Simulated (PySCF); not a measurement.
# SiN: basis, grid and Hamiltonian

The method stays; parts of the set-up, such as the basis or the Hamiltonian, are changed.

Computed with PySCF 2.14.0. Level: each script names its method and basis.

3 further runs of the same task are left out: 3 that didn't finish.

**1. Starting geometry**

SiN: 2 atoms, charge 0, spin multiplicity 2.

Bond lengths: Si1–N2 1.593 Å.

**2. Base script**

File input.py:

```python
from pyscf import gto, scf, mp

mol = gto.M(
    atom='Si 0 0 0; N 0 0 1.593',
    basis='lanl2dz',
    ecp={'Si': 'lanl2dz'},
    charge=0,
    spin=1,
    verbose=4,
)
mf = scf.UHF(mol)
mf = mf.newton()
mf.kernel()
mp.MP2(mf).kernel()
mf.dip_moment()
print('orbital energies (hartree):', [e[max(0, n-3):n+3].round(4) for e, n in zip(mf.mo_energy, mol.nelec)])
```

Launch:

```console
$ OMP_NUM_THREADS=1 python input.py
```

Its log is not repeated here.

Base result: E(SCF) = -58.075405 Eh, 5 macro-iterations, E(MP2) − E(SCF) = -0.11284 Eh, ⟨S²⟩ = 1.429, μ = 0.88 D (of the SCF density).

⟨S²⟩ = 1.43 against 0.75 for a pure state: the determinant is spin-contaminated. The bond length is a typed value, not an optimised one.

**3. Def2-svp (core potential off)**

Edit 1 changes basis set: lanl2dz → def2-svp; core potential: on → off. The core potential changes with it: totals don't compare.

input.py: that of step 2 with these lines changed.

```diff
@@ -4,4 +4,3 @@
     atom='Si 0 0 0; N 0 0 1.593',
-    basis='lanl2dz',
-    ecp={'Si': 'lanl2dz'},
+    basis='def2-svp',
     charge=0,
```

Launch:

```console
$ OMP_NUM_THREADS=1 python input.py
```

What it wrote:

```text
PySCF version 2.14.0

[INPUT] verbose = 4
[INPUT] num. atoms = 2
[INPUT] num. electrons = 21
[INPUT] charge = 0
[INPUT] spin (= nelec alpha-beta = 2S) = 1
[INPUT] symmetry False subgroup None
[INPUT] Mole.unit = angstrom
[INPUT] Symbol           X                Y                Z      unit          X                Y                Z       unit  Magmom
[INPUT]  1 Si     0.000000000000   0.000000000000   0.000000000000 AA    0.000000000000   0.000000000000   0.000000000000 Bohr   0.0
[INPUT]  2 N      0.000000000000   0.000000000000   1.593000000000 AA    0.000000000000   0.000000000000   3.010333716432 Bohr   0.0

nuclear repulsion = 32.5545302386441
number of shells = 14
number of NR pGTOs = 60
number of NR cGTOs = 32
basis = def2-svp
ecp = {}

******** <class 'pyscf.soscf.newton_ah.SecondOrderUHF'> ********
method = SecondOrderUHF
initial guess = minao
damping factor = 0
level_shift factor = 0
DIIS = <class 'pyscf.scf.diis.CDIIS'>
diis_start_cycle = 1
diis_space = 8
diis_damp = 0
SCF conv_tol = 1e-09
SCF conv_tol_grad = None
SCF max_cycles = 50
direct_scf = True
direct_scf_tol = 1e-13
number electrons alpha = 11  beta = 10
******** <class 'pyscf.scf.uhf.UHF'> Newton solver flags ********
SCF tol = 1e-09
conv_tol_grad = None
max. SCF cycles = 50
direct_scf = True
direct_scf_tol = 1e-13
max_cycle_inner = 12
max_stepsize = 0.05
ah_start_tol = 1e+09
ah_level_shift = 0
ah_conv_tol = 1e-12
ah_lindep = 1e-14
ah_start_cycle = 1
ah_max_cycle = 40
ah_grad_trust_region = 2.5
kf_interval = 4
kf_trust_region = 5
canonicalization = True
Set conv_tol_grad to 3.16228e-05
[... the frontier-level lines of each cycle are left out ...]

Initial guess E= -343.001986706798  |g|= 0.341427
macro= 0  E= -343.10995202329  delta_E= -0.107965  |g|= 0.117215  3 KF 19 JK
macro= 1  E= -343.125341699413  delta_E= -0.0153897  |g|= 0.0463887  4 KF 22 JK
macro= 2  E= -343.126383692439  delta_E= -0.00104199  |g|= 0.0241682  2 KF 6 JK
macro= 3  E= -343.128226828685  delta_E= -0.00184314  |g|= 0.00390108  3 KF 10 JK
macro= 4  E= -343.128231022013  delta_E= -4.19333e-06  |g|= 0.000134135  2 KF 10 JK
macro= 5  E= -343.128231022014  delta_E= -3.41061e-13  |g|= 2.613e-06  1 KF 2 JK
Canonicalize SCF orbitals
macro X = 6  E=-343.128231022014  |g|= 2.613e-06  total 16 KF 76 JK
converged SCF energy = -343.128231022014  <S^2> = 1.2657094  2S+1 = 2.462283

******** <class 'pyscf.mp.ump2.UMP2'> ********
nocc = (np.int64(11), np.int64(10)), nmo = (32, 32)
E(UMP2) = -343.334159184491  E_corr = -0.205928162477494
E(SCS-UMP2) = -343.325309270196  E_corr = -0.197078248182605
E_corr(same-spin) = -0.0577333232196772
E_corr(oppo-spin) = -0.148194839257816
Dipole moment(X, Y, Z, Debye): -0.00000,  0.00000, -1.28900
orbital energies (hartree): [array([-0.5155, -0.5155, -0.4278,  0.0766,  0.0766,  0.1936]), array([-0.4721, -0.3578, -0.3578,  0.0338,  0.0946,  0.0946])]
```

It took 0.46 s on 1 thread of AMD EPYC 9R45, shared host.

Outcome: E(SCF) = -343.128231 Eh, 6 macro-iterations, E(MP2) − E(SCF) = -0.20593 Eh, ⟨S²⟩ = 1.266, μ = 1.29 D (of the SCF density).

⟨S²⟩ = 1.27 against 0.75 for a pure state: the determinant is spin-contaminated.

**4. Core potential off**

Edit 2 changes core potential: on → off. The core potential changes with it: totals don't compare.

input.py: that of step 2 with these lines changed.

```diff
@@ -5,3 +5,2 @@
     basis='lanl2dz',
-    ecp={'Si': 'lanl2dz'},
     charge=0,
```

Launch:

```console
$ OMP_NUM_THREADS=1 python input.py
```

What it wrote:

```text
PySCF version 2.14.0

[INPUT] verbose = 4
[INPUT] num. atoms = 2
[INPUT] num. electrons = 21
[INPUT] charge = 0
[INPUT] spin (= nelec alpha-beta = 2S) = 1
[INPUT] symmetry False subgroup None
[INPUT] Mole.unit = angstrom
[INPUT] Symbol           X                Y                Z      unit          X                Y                Z       unit  Magmom
[INPUT]  1 Si     0.000000000000   0.000000000000   0.000000000000 AA    0.000000000000   0.000000000000   0.000000000000 Bohr   0.0
[INPUT]  2 N      0.000000000000   0.000000000000   1.593000000000 AA    0.000000000000   0.000000000000   3.010333716432 Bohr   0.0

nuclear repulsion = 32.5545302386441
number of shells = 9
number of NR pGTOs = 37
number of NR cGTOs = 17
basis = lanl2dz
ecp = {}

WARN: ECP not specified. The basis set lanl2dz include an ECP. Recommended ECP: LANL2DZ.

******** <class 'pyscf.soscf.newton_ah.SecondOrderUHF'> ********
method = SecondOrderUHF
initial guess = minao
damping factor = 0
level_shift factor = 0
DIIS = <class 'pyscf.scf.diis.CDIIS'>
diis_start_cycle = 1
diis_space = 8
diis_damp = 0
SCF conv_tol = 1e-09
SCF conv_tol_grad = None
SCF max_cycles = 50
direct_scf = True
direct_scf_tol = 1e-13
number electrons alpha = 11  beta = 10
******** <class 'pyscf.scf.uhf.UHF'> Newton solver flags ********
SCF tol = 1e-09
conv_tol_grad = None
max. SCF cycles = 50
direct_scf = True
direct_scf_tol = 1e-13
max_cycle_inner = 12
max_stepsize = 0.05
ah_start_tol = 1e+09
ah_level_shift = 0
ah_conv_tol = 1e-12
ah_lindep = 1e-14
ah_start_cycle = 1
ah_max_cycle = 40
ah_grad_trust_region = 2.5
kf_interval = 4
kf_trust_region = 5
canonicalization = True
Set conv_tol_grad to 3.16228e-05
[... the frontier-level lines of each cycle are left out ...]

Initial guess E= -111.229586190712  |g|= 1.50134
macro= 0  E= -112.487999064954  delta_E= -1.25841  |g|= 0.849347  3 KF 15 JK
macro= 1  E= -112.825418084254  delta_E= -0.337419  |g|= 0.322671  3 KF 17 JK
macro= 2  E= -112.889748046131  delta_E= -0.06433  |g|= 0.0321017  3 KF 14 JK
macro= 3  E= -112.901577546838  delta_E= -0.0118295  |g|= 0.0026316  4 KF 13 JK
macro= 4  E= -112.90157803334  delta_E= -4.86502e-07  |g|= 8.64232e-05  2 KF 9 JK
macro= 5  E= -112.90157803334  delta_E= 5.68434e-14  |g|= 4.97229e-06  1 KF 2 JK
Canonicalize SCF orbitals
macro X = 6  E=-112.90157803334  |g|= 4.97229e-06  total 17 KF 77 JK
converged SCF energy = -112.90157803334  <S^2> = 0.7862231  2S+1 = 2.0359009

******** <class 'pyscf.mp.ump2.UMP2'> ********
nocc = (np.int64(11), np.int64(10)), nmo = (17, 17)
E(UMP2) = -112.991268479735  E_corr = -0.0896904463947637
E(SCS-UMP2) = -112.98664888803  E_corr = -0.0850708546901965
E_corr(same-spin) = -0.0260280934425229
E_corr(oppo-spin) = -0.0636623529522407
Dipole moment(X, Y, Z, Debye): -0.00001,  0.00003, -10.46197
orbital energies (hartree): [array([-0.4362, -0.4362, -0.2056, -0.05  , -0.05  ,  0.5381]), array([-0.3642, -0.3642, -0.2323, -0.0447, -0.0447,  0.2038])]
```

Wall time 0.39 s (1 thread of AMD EPYC 9R45, shared host).

The core potential (off) was meant as a poor choice, so the numbers below may not describe SiN as the base run means it. This run: E(SCF) = -112.901578 Eh, 6 macro-iterations, E(MP2) − E(SCF) = -0.08969 Eh, ⟨S²⟩ = 0.786, μ = 10.46 D (of the SCF density).

**5. Ano-rcc-vdzp (core potential off, X2C on)**

Edit 3 changes basis set: lanl2dz → ano-rcc-vdzp; core potential: on → off; spin-free X2C: off → on. The core potential changes with it: totals don't compare.

input.py: that of step 2 with these lines changed.

```diff
@@ -4,4 +4,3 @@
     atom='Si 0 0 0; N 0 0 1.593',
-    basis='lanl2dz',
-    ecp={'Si': 'lanl2dz'},
+    basis='ano-rcc-vdzp',
     charge=0,
@@ -11,2 +10,3 @@
 mf = scf.UHF(mol)
+mf = mf.sfx2c1e()
 mf = mf.newton()
```

Launch:

```console
$ OMP_NUM_THREADS=1 python input.py
```

What it wrote:

```text
PySCF version 2.14.0

[INPUT] verbose = 4
[INPUT] num. atoms = 2
[INPUT] num. electrons = 21
[INPUT] charge = 0
[INPUT] spin (= nelec alpha-beta = 2S) = 1
[INPUT] symmetry False subgroup None
[INPUT] Mole.unit = angstrom
[INPUT] Symbol           X                Y                Z      unit          X                Y                Z       unit  Magmom
[INPUT]  1 Si     0.000000000000   0.000000000000   0.000000000000 AA    0.000000000000   0.000000000000   0.000000000000 Bohr   0.0
[INPUT]  2 N      0.000000000000   0.000000000000   1.593000000000 AA    0.000000000000   0.000000000000   3.010333716432 Bohr   0.0

nuclear repulsion = 32.5545302386441
number of shells = 6
number of NR pGTOs = 139
number of NR cGTOs = 32
basis = ano-rcc-vdzp
ecp = {}

******** <class 'pyscf.soscf.newton_ah.SecondOrdersfX2C1eUHF'> ********
method = SecondOrdersfX2C1eUHF
initial guess = minao
damping factor = 0
level_shift factor = 0
DIIS = <class 'pyscf.scf.diis.CDIIS'>
diis_start_cycle = 1
diis_space = 8
diis_damp = 0
SCF conv_tol = 1e-09
SCF conv_tol_grad = None
SCF max_cycles = 50
direct_scf = True
direct_scf_tol = 1e-13
number electrons alpha = 11  beta = 10

******** <class 'pyscf.x2c.sfx2c1e.SpinFreeX2CHelper'> ********
approx = 1e
xuncontract = 1
******** <class 'pyscf.x2c.sfx2c1e.sfX2C1eUHF'> Newton solver flags ********
SCF tol = 1e-09
conv_tol_grad = None
max. SCF cycles = 50
direct_scf = True
direct_scf_tol = 1e-13
max_cycle_inner = 12
max_stepsize = 0.05
ah_start_tol = 1e+09
ah_level_shift = 0
ah_conv_tol = 1e-12
ah_lindep = 1e-14
ah_start_cycle = 1
ah_max_cycle = 40
ah_grad_trust_region = 2.5
kf_interval = 4
kf_trust_region = 5
canonicalization = True
Set conv_tol_grad to 3.16228e-05
[... the frontier-level lines of each cycle are left out ...]

Initial guess E= -343.80747541171  |g|= 0.331039
macro= 0  E= -343.91011916661  delta_E= -0.102644  |g|= 0.132883  3 KF 19 JK
macro= 1  E= -343.926162836698  delta_E= -0.0160437  |g|= 0.044131  4 KF 19 JK
macro= 2  E= -343.928967725958  delta_E= -0.00280489  |g|= 0.0010568  3 KF 12 JK
macro= 3  E= -343.928968281568  delta_E= -5.5561e-07  |g|= 5.04682e-05  2 KF 9 JK
macro= 4  E= -343.928968281568  delta_E= 3.41061e-13  |g|= 9.09972e-06  1 KF 2 JK
Canonicalize SCF orbitals
macro X = 5  E=-343.928968281568  |g|= 9.09972e-06  total 14 KF 67 JK
converged SCF energy = -343.928968281568  <S^2> = 1.2679144  2S+1 = 2.4640734

******** <class 'pyscf.mp.ump2.UMP2'> ********
nocc = (np.int64(11), np.int64(10)), nmo = (32, 32)
E(UMP2) = -344.143338234549  E_corr = -0.214369952980828
E(SCS-UMP2) = -344.133465869161  E_corr = -0.204497587592853
E_corr(same-spin) = -0.0608611799817012
E_corr(oppo-spin) = -0.153508772999127
Dipole moment(X, Y, Z, Debye):  0.00000,  0.00000, -1.73789
orbital energies (hartree): [array([-0.5118, -0.5118, -0.4367,  0.0656,  0.0656,  0.1677]), array([-0.4812, -0.3599, -0.3599,  0.0254,  0.0834,  0.0834])]
```

It took 0.87 s on 1 thread of AMD EPYC 9R45, shared host.

Outcome: E(SCF) = -343.928968 Eh, 5 macro-iterations, E(MP2) − E(SCF) = -0.21437 Eh, ⟨S²⟩ = 1.268, μ = 1.74 D (of the SCF density).

⟨S²⟩ = 1.27 against 0.75 for a pure state: the determinant is spin-contaminated.

[end of part 1 of 2]
